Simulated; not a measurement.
Rutile PbO₂, treated with LDA (PAW).

Numerical settings: plane-wave cutoff 520 eV, 12×12×16 k mesh (along the axes of the cell as run), Fermi–Dirac smearing 0.05 eV, scalar-relativistic PAW data made under PBE.

Properties against volume:

Shape and atoms are relaxed at each volume.

```csv
V (Å³/atom),P (GPa),direct gap at Γ (eV),c (Å),a (Å)
13.224,6.41,0.623,3.382,4.844
13.500,3.00,0.661,3.387,4.890
13.776,0.00,0.680,3.391,4.937
14.051,-2.63,0.695,3.395,4.983
14.327,-4.92,0.695,3.399,5.029
```

The direct gap at Γ is not the fundamental gap. On the SCF mesh only 0.01 eV is left between the filled and empty bands at the equilibrium volume. That is less than the smearing, and a finer mesh may show the bands to overlap, so these runs don't tell a tiny gap from a semimetal.

Note: the bulk modulus comes from volumes at which shape and atoms were relaxed.

Spin–orbit coupling is not included.

The program is a quantum-chemistry and plane-wave code.
